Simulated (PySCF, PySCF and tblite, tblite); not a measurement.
# C4H5N: conformers and averaged spectra, part 4 of 4

PySCF and tblite. Atoms count from 0.

### Step 24. Boltzmann average: properties at PBE0/pcSseg-1 in acetone

Job settings and geometry (Å):

```
{"job": {"study": "conf", "smiles": "C=CCC#N", "search": {"seed": 3331, "n_embed": 90, "ff_keep": 14, "window": 4.0, "nmax": 5, "temps": [150, 200, 250, 298.15, 400], "t_ref": 298.15, "order": 0.0005, "geom": true}, "level": {"nmr": {"xc": "PBE0", "basis": "pcSseg-1", "solvent": "acetone"}, "sp": {"xc": "PBE0", "basis": "def2-TZVP", "solvent": "acetone"}}, "kind": "conf"}, "charge": 0, "multiplicity": 1}
C     -1.243990    -0.554540     0.639648
C     -0.187295    -0.834421    -0.119782
C      0.973814     0.085350    -0.385863
C      0.876403     1.380310     0.275296
N      0.781897     2.402749     0.808283
H     -2.043628    -1.285816     0.777578
H     -1.347067     0.409473     1.146974
H     -0.111077    -1.808256    -0.615751
H      1.917101    -0.393379    -0.069875
H      1.079288     0.258868    -1.471288
```

Output:

```text
conformer  sym    E(xTB)   E(DFT)   G(298.15 K)  weight  dipole/D
    1     C1      0.000    0.453    0.176   0.4262    5.090
    2     Cs      0.268    0.000    0.000   0.5738    5.097

mean shielding (ppm) by class
class atoms           150 K      200 K      250 K   298.15 K      400 K
  0 C  0             58.176     57.693     57.367     57.146      56.85
  1 C  1             47.445     47.451     47.455     47.458     47.462
  2 C  2            161.279    161.216    161.174    161.146    161.107
  3 C  3             57.216     57.128     57.069     57.029     56.975
  4 N  4            -23.838    -23.074    -22.557    -22.207    -21.737
  5 H  5             25.453     25.458     25.462     25.465     25.468
  6 H  6             25.337     25.354     25.365     25.372     25.383
  7 H  7             25.186     25.186     25.186     25.185     25.185
  8 H  8,9           27.948     27.955      27.96     27.963     27.967
```

It took 32 s on 1 thread of Arm Neoverse V1, shared host. This counts the runs that the step sums up.

Against the first level, at 298 K (shifts, ppm; largest changes first):

| atoms | PBE0/pcSseg-1 | PBE0/pcSseg-1 in acetone | change |
| --- | --- | --- | --- |
| N4 | 311.2 | 290.6 | -20.6 |
| C3 | 120.8 | 128.4 | +7.6 |
| C1 | 135.1 | 138.0 | +2.9 |
| C2 | 23.4 | 24.3 | +0.9 |
| C0 | 127.9 | 128.3 | +0.4 |
| H8, H9 | 2.86 | 3.28 | +0.42 |
| H7 | 5.78 | 6.06 | +0.28 |
| H6 | 5.97 | 5.87 | -0.11 |
| H5 | 5.70 | 5.78 | +0.08 |

Weights: from PBE0/def2-TZVP energies 1: 29 %, 2: 71 %; from PBE0/def2-TZVP in acetone energies 1: 43 %, 2: 57 % (with a dispersion term where the level has one and the same thermal terms, so they don't follow from the SCF energies alone). Times: 38 s and 32 s.

### Step 25. Shieldings, conformer 1: PBE0/pcSseg-1 in water

Job settings and geometry (Å):

```
{"job": {"xc": "PBE0", "basis": "pcSseg-1", "solvent": "water", "kind": "nmr", "pop": false}, "charge": 0, "multiplicity": 1}
C     -1.623753    -0.419020     0.185712
C     -0.464002    -0.290117    -0.454455
C      0.636921     0.639423    -0.021258
C      1.899497    -0.056635     0.214356
N      2.893197    -0.622105     0.390104
H     -2.397944    -1.098952    -0.177569
H     -1.844545     0.148916     1.095091
H     -0.265550    -0.878935    -1.356857
H      0.820167     1.405225    -0.795761
H      0.354894     1.176855     0.898106
```

Output:

```text
coarse grid: 8512 points
cycle   1  E = -209.8010097454  dE =  4.824e-01  |g| = 4.137e-01  |ddm| = 2.811e+00
cycle   2  E = -209.7126428716  dE =  8.837e-02  |g| = 7.688e-01  |ddm| = 8.884e-01
cycle   3  E = -209.8404155709  dE = -1.278e-01  |g| = 9.856e-02  |ddm| = 5.439e-01
cycle   4  E = -209.8427071407  dE = -2.292e-03  |g| = 2.379e-02  |ddm| = 8.144e-02
cycle   5  E = -209.8428401220  dE = -1.330e-04  |g| = 5.435e-03  |ddm| = 2.047e-02
cycle   6  E = -209.8428473951  dE = -7.273e-06  |g| = 1.206e-03  |ddm| = 5.456e-03
final grid: 82688 points
cycle   7  E = -209.8724131823  dE = -1.758e-05  |g| = 5.215e-03  |ddm| = 1.921e-02
cycle   8  E = -209.8724135014  dE = -3.191e-07  |g| = 5.172e-03  |ddm| = 7.851e-03
cycle   9  E = -209.8724203423  dE = -6.841e-06  |g| = 6.366e-04  |ddm| = 3.792e-03
cycle  10  E = -209.8724204362  dE = -9.388e-08  |g| = 1.592e-04  |ddm| = 5.415e-04
cycle  11  E = -209.8724204413  dE = -5.133e-09  |g| = 5.848e-05  |ddm| = 1.236e-04
cycle  12  E = -209.8724204419  dE = -5.746e-10  |g| = 3.177e-05  |ddm| = 4.806e-05
cycle  13  E = -209.8724204421  dE = -2.194e-10  |g| = 4.458e-06  |ddm| = 2.317e-05
converged SCF energy = -209.8724204421

GIAO shielding tensors (ppm)
atom      isotropic    diamagn.    paramagn.     s11        s22        s33       span
  0 C       53.926     254.621    -200.695    -62.061     67.844    155.994    218.055
  1 C       47.487     255.929    -208.442    -73.993     60.175    156.278    230.271
  2 C      160.774     247.888     -87.114    145.829    159.662    176.832     31.003
  3 C       56.049     260.329    -204.279    -62.459    -60.790    291.397    353.856
  4 N      -15.858     341.451    -357.310   -179.325   -169.131    300.881    480.206
  5 H       25.493      28.858      -3.365     22.722     24.717     29.039      6.316
  6 H       25.465      30.187      -4.723     22.093     24.998     29.302      7.210
  7 H       25.173      30.714      -5.541     23.094     24.584     27.840      4.745
  8 H       27.866      26.873       0.993     23.635     26.606     33.356      9.722
  9 H       28.093      28.526      -0.433     24.252     27.515     32.511      8.259
```

Wall time 7.1 s (1 thread of Arm Neoverse V1, shared host); peak memory 0.54 GiB.

This run: HOMO -7.94 eV, LUMO -0.15 eV; dipole 5.04 D.

### Step 26. Single-point energy, conformer 1: PBE0/def2-TZVP in water

The job, as its differences from that of step 25:

```diff
@@ -1,2 +1,2 @@
-{"job": {"xc": "PBE0", "basis": "pcSseg-1", "solvent": "water", "kind": "nmr", "pop": false}, "charge": 0, "multiplicity": 1}
+{"job": {"xc": "PBE0", "basis": "def2-TZVP", "solvent": "water", "kind": "sp"}, "charge": 0, "multiplicity": 1}
 C     -1.623753    -0.419020     0.185712
```

Output:

```text
coarse grid: 8512 points
cycle   1  E = -209.9397242379  dE =  4.753e-01  |g| = 4.326e-01  |ddm| = 2.405e+00
cycle   2  E = -209.8498646429  dE =  8.986e-02  |g| = 7.831e-01  |ddm| = 1.042e+00
cycle   3  E = -209.9811233555  dE = -1.313e-01  |g| = 1.151e-01  |ddm| = 7.102e-01
cycle   4  E = -209.9841091751  dE = -2.986e-03  |g| = 2.956e-02  |ddm| = 8.429e-02
cycle   5  E = -209.9843143768  dE = -2.052e-04  |g| = 6.219e-03  |ddm| = 2.397e-02
cycle   6  E = -209.9843237486  dE = -9.372e-06  |g| = 1.130e-03  |ddm| = 7.322e-03
final grid: 82688 points
cycle   7  E = -209.9731141844  dE = -3.633e-05  |g| = 5.485e-03  |ddm| = 6.451e-02
cycle   8  E = -209.9731144951  dE = -3.106e-07  |g| = 5.288e-03  |ddm| = 8.284e-03
cycle   9  E = -209.9731214617  dE = -6.967e-06  |g| = 5.826e-04  |ddm| = 3.623e-03
cycle  10  E = -209.9731215258  dE = -6.411e-08  |g| = 2.928e-04  |ddm| = 5.278e-04
cycle  11  E = -209.9731215449  dE = -1.908e-08  |g| = 1.019e-04  |ddm| = 2.108e-04
cycle  12  E = -209.9731215469  dE = -1.982e-09  |g| = 3.592e-05  |ddm| = 1.138e-04
cycle  13  E = -209.9731215471  dE = -2.642e-10  |g| = 8.082e-06  |ddm| = 2.510e-05
converged SCF energy = -209.9731215471
```

It took 8 s on 1 thread of Arm Neoverse V1, shared host; peak memory 0.76 GiB.

This run: HOMO -7.92 eV, LUMO -0.20 eV; dipole 5.16 D.

### Step 27. Shieldings, conformer 2: PBE0/pcSseg-1 in water

Job settings and geometry (Å):

```
{"job": {"xc": "PBE0", "basis": "pcSseg-1", "solvent": "water", "kind": "nmr", "pop": false}, "charge": 0, "multiplicity": 1}
C     -1.243990    -0.554540     0.639648
C     -0.187295    -0.834421    -0.119782
C      0.973814     0.085350    -0.385863
C      0.876403     1.380310     0.275296
N      0.781897     2.402749     0.808283
H     -2.043628    -1.285816     0.777578
H     -1.347067     0.409473     1.146974
H     -0.111077    -1.808256    -0.615751
H      1.917101    -0.393379    -0.069875
H      1.079288     0.258868    -1.471288
```

Output:

```text
coarse grid: 8512 points
cycle   1  E = -209.8023910162  dE =  4.882e-01  |g| = 4.085e-01  |ddm| = 2.856e+00
cycle   2  E = -209.7204332783  dE =  8.196e-02  |g| = 7.461e-01  |ddm| = 8.756e-01
cycle   3  E = -209.8409922323  dE = -1.206e-01  |g| = 1.035e-01  |ddm| = 5.383e-01
cycle   4  E = -209.8434833838  dE = -2.491e-03  |g| = 2.499e-02  |ddm| = 8.581e-02
cycle   5  E = -209.8436209935  dE = -1.376e-04  |g| = 7.548e-03  |ddm| = 2.125e-02
cycle   6  E = -209.8436341647  dE = -1.317e-05  |g| = 2.377e-03  |ddm| = 6.770e-03
cycle   7  E = -209.8436354843  dE = -1.320e-06  |g| = 5.609e-04  |ddm| = 1.868e-03
final grid: 82688 points
cycle   8  E = -209.8727752981  dE = -1.762e-05  |g| = 5.343e-03  |ddm| = 1.975e-02
cycle   9  E = -209.8727755803  dE = -2.822e-07  |g| = 5.334e-03  |ddm| = 8.550e-03
cycle  10  E = -209.8727827687  dE = -7.188e-06  |g| = 6.930e-04  |ddm| = 4.087e-03
cycle  11  E = -209.8727828764  dE = -1.077e-07  |g| = 1.825e-04  |ddm| = 5.128e-04
cycle  12  E = -209.8727828826  dE = -6.166e-09  |g| = 8.285e-05  |ddm| = 1.590e-04
cycle  13  E = -209.8727828838  dE = -1.242e-09  |g| = 3.219e-05  |ddm| = 7.282e-05
cycle  14  E = -209.8727828841  dE = -2.422e-10  |g| = 4.884e-06  |ddm| = 2.323e-05
converged SCF energy = -209.8727828841

GIAO shielding tensors (ppm)
atom      isotropic    diamagn.    paramagn.     s11        s22        s33       span
  0 C       59.719     255.913    -196.193    -57.554     71.243    165.470    223.024
  1 C       47.166     256.014    -208.849    -76.516     57.218    160.796    237.312
  2 C      161.433     249.265     -87.832    145.841    158.309    180.149     34.307
  3 C       57.063     260.948    -203.885    -59.873    -59.709    290.771    350.645
  4 N      -24.625     341.954    -366.580   -196.149   -174.860    297.132    493.282
  5 H       25.436      29.101      -3.665     22.948     24.566     28.794      5.846
  6 H       25.309      32.006      -6.696     22.598     24.357     28.972      6.374
  7 H       25.160      30.048      -4.887     23.087     25.298     27.096      4.009
  8 H       27.900      26.831       1.069     23.248     26.681     33.772     10.524
  9 H       27.894      27.255       0.639     23.246     26.668     33.767     10.520
```

Wall time 8.3 s (1 thread of Arm Neoverse V1, shared host); peak memory 0.55 GiB.

In short: HOMO -7.83 eV, LUMO 0.10 eV; dipole 5.01 D.

### Step 28. Single-point energy, conformer 2: PBE0/def2-TZVP in water

The job, as its differences from that of step 27:

```diff
@@ -1,2 +1,2 @@
-{"job": {"xc": "PBE0", "basis": "pcSseg-1", "solvent": "water", "kind": "nmr", "pop": false}, "charge": 0, "multiplicity": 1}
+{"job": {"xc": "PBE0", "basis": "def2-TZVP", "solvent": "water", "kind": "sp"}, "charge": 0, "multiplicity": 1}
 C     -1.243990    -0.554540     0.639648
```

Output:

```text
coarse grid: 8512 points
cycle   1  E = -209.9410682537  dE =  4.809e-01  |g| = 4.277e-01  |ddm| = 2.417e+00
cycle   2  E = -209.8582053660  dE =  8.286e-02  |g| = 7.590e-01  |ddm| = 1.050e+00
cycle   3  E = -209.9815354444  dE = -1.233e-01  |g| = 1.201e-01  |ddm| = 7.280e-01
cycle   4  E = -209.9847409932  dE = -3.206e-03  |g| = 3.132e-02  |ddm| = 8.592e-02
cycle   5  E = -209.9849636085  dE = -2.226e-04  |g| = 7.892e-03  |ddm| = 2.489e-02
cycle   6  E = -209.9849775949  dE = -1.399e-05  |g| = 2.490e-03  |ddm| = 7.404e-03
cycle   7  E = -209.9849789921  dE = -1.397e-06  |g| = 7.442e-04  |ddm| = 1.883e-03
final grid: 82688 points
cycle   8  E = -209.9735391023  dE = -3.761e-05  |g| = 5.653e-03  |ddm| = 6.626e-02
cycle   9  E = -209.9735389111  dE =  1.913e-07  |g| = 5.642e-03  |ddm| = 9.284e-03
cycle  10  E = -209.9735467381  dE = -7.827e-06  |g| = 8.340e-04  |ddm| = 4.298e-03
cycle  11  E = -209.9735468795  dE = -1.414e-07  |g| = 3.073e-04  |ddm| = 5.837e-04
cycle  12  E = -209.9735468984  dE = -1.895e-08  |g| = 1.166e-04  |ddm| = 2.582e-04
cycle  13  E = -209.9735469010  dE = -2.542e-09  |g| = 4.011e-05  |ddm| = 1.157e-04
cycle  14  E = -209.9735469013  dE = -3.621e-10  |g| = 6.932e-06  |ddm| = 2.578e-05
converged SCF energy = -209.9735469013
```

Run time: 8.5 s. Hardware: 1 thread of Arm Neoverse V1, shared host; peak memory 0.78 GiB.

This run: HOMO -7.81 eV, LUMO 0.03 eV; dipole 5.18 D.

### Step 29. Boltzmann average: properties at PBE0/pcSseg-1 in water

Job settings and geometry (Å):

```
{"job": {"study": "conf", "smiles": "C=CCC#N", "search": {"seed": 3331, "n_embed": 90, "ff_keep": 14, "window": 4.0, "nmax": 5, "temps": [150, 200, 250, 298.15, 400], "t_ref": 298.15, "order": 0.0005, "geom": true}, "level": {"nmr": {"xc": "PBE0", "basis": "pcSseg-1", "solvent": "water"}, "sp": {"xc": "PBE0", "basis": "def2-TZVP", "solvent": "water"}}, "kind": "conf"}, "charge": 0, "multiplicity": 1}
C     -1.243990    -0.554540     0.639648
C     -0.187295    -0.834421    -0.119782
C      0.973814     0.085350    -0.385863
C      0.876403     1.380310     0.275296
N      0.781897     2.402749     0.808283
H     -2.043628    -1.285816     0.777578
H     -1.347067     0.409473     1.146974
H     -0.111077    -1.808256    -0.615751
H      1.917101    -0.393379    -0.069875
H      1.079288     0.258868    -1.471288
```

Output:

```text
conformer  sym    E(xTB)   E(DFT)   G(298.15 K)  weight  dipole/D
    1     C1      0.000    0.435    0.158   0.4337    5.156
    2     Cs      0.268    0.000    0.000   0.5663    5.176

mean shielding (ppm) by class
class atoms           150 K      200 K      250 K   298.15 K      400 K
  0 C  0             58.272     57.769     57.433     57.207     56.904
  1 C  1             47.246     47.274     47.292     47.305     47.322
  2 C  2            161.269    161.211    161.173    161.147    161.113
  3 C  3              56.81     56.722     56.663     56.623      56.57
  4 N  4            -22.436    -21.675    -21.166    -20.823    -20.365
  5 H  5              25.45     25.455     25.458      25.46     25.463
  6 H  6             25.348     25.361      25.37     25.377     25.385
  7 H  7             25.163     25.165     25.165     25.166     25.166
  8 H  8,9           27.917     27.925     27.929     27.933     27.937
```

Wall time 32 s (1 thread of Arm Neoverse V1, shared host). This counts the runs that the step sums up.

Against the first level, at 298 K (shifts, ppm; largest changes first):

| atoms | PBE0/pcSseg-1 | PBE0/pcSseg-1 in water | change |
| --- | --- | --- | --- |
| N4 | 311.2 | 289.4 | -21.8 |
| C3 | 120.8 | 128.9 | +8.0 |
| C1 | 135.1 | 138.2 | +3.1 |
| C2 | 23.4 | 24.4 | +0.9 |
| H8, H9 | 2.86 | 3.31 | +0.45 |
| C0 | 127.9 | 128.3 | +0.4 |
| H7 | 5.78 | 6.07 | +0.30 |
| H6 | 5.97 | 5.86 | -0.11 |
| H5 | 5.70 | 5.78 | +0.08 |

Weights: from PBE0/def2-TZVP energies 1: 29 %, 2: 71 %; from PBE0/def2-TZVP in water energies 1: 43 %, 2: 57 % (with a dispersion term where the level has one and the same thermal terms, so they don't follow from the SCF energies alone). Times: 38 s and 32 s.

### Step 30. Summary of results

What follows sums up all 4 parts.

```
                           quantity                                                value
                         conformers  2; the first in weight is no. 2 (Cs), 71 % at 298 K
            root-mean-square dipole                                               3.94 D
averaged ¹³C shifts (PBE0/pcSseg-1)                        135.1, 127.9, 120.8, 23.4 ppm
 averaged ¹H shifts (PBE0/pcSseg-1)                           5.97, 5.78, 5.70, 2.86 ppm
```

What this shows: At 298 K conformer 2 holds 71 % of the ensemble (91 % at 150 K, 63 % at 400 K). xTB puts no. 1 lowest, DFT no. 2. Among conformers over 5 %, H6 differs by 0.61 ppm, while the average moves by 0.18 ppm from 150 to 400 K. Between PBE0/pcSseg-1 and PBE0/pcSseg-1 in cyclohexane, N4 changes most, by 8.7 ppm; the energies behind both averages, dispersion terms included where typed, rank the same conformer first. Going from PBE0/pcSseg-1 to PBE0/pcSseg-1 in chloroform moves N4 most, by 15.6 ppm; the energies behind both averages, dispersion terms included where typed, rank the same conformer first. Going from PBE0/pcSseg-1 to PBE0/pcSseg-1 in acetone moves N4 most, by 20.6 ppm; the energies behind both averages, dispersion terms included where typed, rank the same conformer first. Between PBE0/pcSseg-1 and PBE0/pcSseg-1 in water, N4 changes most, by 21.8 ppm; the energies behind both averages, dispersion terms included where typed, rank the same conformer first.
